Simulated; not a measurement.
A run for the program: U-wB97X-V/def2-TZVPP on CH3 (SMILES [CH3]), 2S+1 = 2.

Input:
```yaml
crystal:
  periodic: [false, false, false]
  atoms:
    - {symbol: C, position_ang: [-0.00000020, 0.00000003, -0.00000001]}
    - {symbol: H, position_ang: [1.07078163, -0.14581078, -0.00232189]}
    - {symbol: H, position_ang: [-0.66165889, -0.85441617, 0.00453841]}
    - {symbol: H, position_ang: [-0.40912254, 1.00022692, -0.00221652]}
basis:
  gaussian:
    orbitals: def2-TZVPP
hamiltonian:
  xc: {name: wB97X-V}
magnetization: {spin_polarized: true, initial_magnetization: 1}
accuracy: high
phonons: {}
```

The head of its log:

```
WARN dft: RAYON_NUM_THREADS=1 ignored (pool sized by the plan → 1); use --threads N
Functional definition: wB97X-V
integrals: 0.07 GiB planned
1303 factors; integrals over basis functions are off by at most 1.9e-9 eV
integrals: 0.13 GiB planned
213 factors; integrals over basis functions are off by at most 9.5e-10 eV
mean field: 0.38 GiB planned
mean field evaluation 1: about -1082.9760 eV, gradient 1.5e1 eV
mean field evaluation 2: about -1083.6786 eV, gradient 8.6e0 eV
```

Q: Give the final energy of this run.

A: -39.8367 hartree.
